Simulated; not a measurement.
BClH3N (`NBCl`). The species carries charge 0 and has multiplicity 1.

Cartesian coordinates in Å:
```
N -0.239 -0.509 0.518
B 0.274 0.296 -0.482
Cl -0.177 2.004 -0.550
H -0.008 -1.484 0.592
H -0.870 -0.172 1.227
H 1.019 -0.134 -1.306
```

What are the harmonic wavenumbers in cm⁻¹ at PBE0-D4/def2-TZVP (finite differences of forces, unscaled)? (An estimate is asked.)

Computed: 351, 548, 611, 709, 889, 932, 1138, 1360, 1629, 2666, 3618, 3722.

Is this a minimum?

Yes, all 12 modes are real.

Give the ideal-gas thermochemistry at 298.15 K and 1 bar (rigid rotor, harmonic oscillator; point group Cs, symmetry number 1).

Zero-point energy 108.7 kJ/mol; H(298) − E = 121.1 kJ/mol; entropy 268.2 J/(mol·K), of which translation 160.6, rotation 96.0, vibration 11.7; G(298) − E = 41.1 kJ/mol.

Rotational constants (cm⁻¹)?

1.732, 0.1832, 0.1657.

Wall times of runs on this molecule (6 atoms): PBE0-D4/def2-TZVP relaxation, 18 s; PBE0-D4/def2-TZVP vibrational analysis, 80 s. They ran on 2 threads (processor not recorded). The program was a development build.
